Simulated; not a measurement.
The first iterations of a band of HO2Si (4 atoms, charge 0, multiplicity 2).

Method: UKS BLYP-D4/6-31G* in the program.

```yaml
movable_images: 7
climbing_image: yes
spring: 5.0 eV/Å²
optimiser: quadratic models (default)
start_path: through a guess of the saddle point
force_threshold: 0.03 eV/Å
iteration_limit: 60
end_points: relaxed
```

Initial state:

```xyz
4
Properties=species:S:1:pos:R:3
O 1.452 0.541 -0.265
Si -0.005 -0.037 0.017
O -1.248 0.876 -0.384
H -0.199 -1.380 0.632
```

Final state:

```xyz
4
Properties=species:S:1:pos:R:3
O 0.896 -0.315 0.133
Si -0.730 0.081 -0.028
O -1.218 1.432 -0.638
H 1.052 -1.198 0.534
```

| iteration | highest image above the first end (eV) | largest band force component (eV/Å) |
| --- | --- | --- |
| 1 | 2.297 | 7.792 |
| 2 | 1.293 | 3.762 |
| 3 | 0.908 | 1.386 |

Question: Does the band converge within its limit, and where does its top end?

Answer: The run converged. It ended after 9 iterations with the highest image 0.817 eV above the first end. A vibrational analysis at the climbing image gives one clearly imaginary mode, 1209i cm⁻¹: a first-order saddle point.

The run took 3.1 min on 1 thread of Arm Neoverse N1, with other jobs on the host, peak memory 0.12 GiB.
